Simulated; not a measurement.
Input (RI-MP2/def2-TZVPPD):
A basis named .json is the Basis Set Exchange file of that set.

Input:
```yaml
crystal:
  periodic: [false, false, false]
  atoms:
    - {symbol: Li, position_ang: [-0.00000000, -0.00000000, -1.17116215]}
    - {symbol: F, position_ang: [0.00000000, 0.00000000, 0.39038738]}
basis:
  gaussian:
    orbitals: def2-TZVPPD.json
    fitting: {mean_field: def2-universal-jkfit, correlation: def2-TZVPPD-RIFIT.json}
total_charge: 1
magnetization: {spin_polarized: true, initial_magnetization: 1}
correlation: {method: mp2, electrons: outside_noble_gas}
```

End of the output:

```
integrals: 0.00 GiB planned
128 factors; integrals over basis functions are off by at most 2.9e0 eV
150 factors; integrals over basis functions are off by at most 6.7e-1 eV
mean field: 0.07 GiB planned
mean field evaluation 1: about -2899.2694 eV, gradient 3.2e1 eV
mean field evaluation 2: about -2901.4009 eV, gradient 1.3e1 eV
mean field evaluation 4: about -2901.7678 eV, gradient 1.2e-1 eV
mean field evaluation 8: about -2901.7457 eV, gradient 1.9e0 eV
mean field evaluation 16: about -2901.2698 eV, gradient 6.8e-7 eV
mean field evaluation 32: about -2901.7654 eV, gradient 8.9e-2 eV
mean field -2901.76789136 eV, -106.6380031186 hartree, gradient 8.2e-7 eV, S^2 0.753741; 9 other end points of the search recorded, 0 dependent functions left out
2 core orbitals not correlated
reference -2901.76789136 eV, -106.6380031186 hartree; 4, 3 occupied and 56, 57 virtual orbitals, 150 factors
second order -5.36807523 eV of doubles, -0.00000000 eV of singles
Total energy: -2907.13596659 eV, -106.8352762446 hartree
```

This state (charge 1, doublet) is run at the relaxed geometry of the species with charge 0 and multiplicity 1.
